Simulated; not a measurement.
System: anti-La2O3-type Mg3Sb2. Method: PBEsol (plane waves, PAW).

Numerical settings: plane-wave cutoff 520 eV, 12×12×6 k mesh (along the axes of the cell as run), scalar-relativistic PAW data made under PBE.

Cell (measured lattice):

```cif
data_Mg3Sb2
_chemical_formula_sum 'Mg3 Sb2'
_space_group_name_H-M_alt 'P-3m1'
_space_group_IT_number 164
_space_group_name_Hall '-P 3 2"'
_cell_length_a 4.56187
_cell_length_b 4.56187
_cell_length_c 7.22944
_cell_angle_alpha 90.000
_cell_angle_beta 90.000
_cell_angle_gamma 120.000
loop_
_atom_site_label
_atom_site_type_symbol
_atom_site_symmetry_multiplicity
_atom_site_Wyckoff_symbol
_atom_site_fract_x
_atom_site_fract_y
_atom_site_fract_z
_atom_site_occupancy
Mg1 Mg 1 a 0.00000 0.00000 0.00000 1
Mg2 Mg 2 d 0.66667 0.33333 0.36760 1
Sb1 Sb 2 d 0.33333 0.66667 0.22491 1
```

Task: Estimate the elastic constant C66, Young modulus, elastic constant C33, Voigt–Reuss–Hill bulk modulus, elastic constant C44, elastic constant C11, elastic constant C12 and elastic constant C13 that the calculation returns.

Result: 
* **elastic constant C66**: 18.3 GPa
* **Young modulus**: 48.7 GPa
* **elastic constant C33**: 78.1 GPa
* **Voigt–Reuss–Hill bulk modulus**: 42.8 GPa
* **elastic constant C44**: 16.3 GPa
* **elastic constant C11**: 74.0 GPa
* **elastic constant C12**: 37.4 GPa
* **elastic constant C13**: 21.3 GPa

Note: the cell isn't this level's own, so it is under some stress, which shifts stiffness and frequencies.

Elastic constants are with the ions relaxed.

Spin–orbit coupling is not included.

Computed values are for the static lattice.

The program is an electronic-structure code.
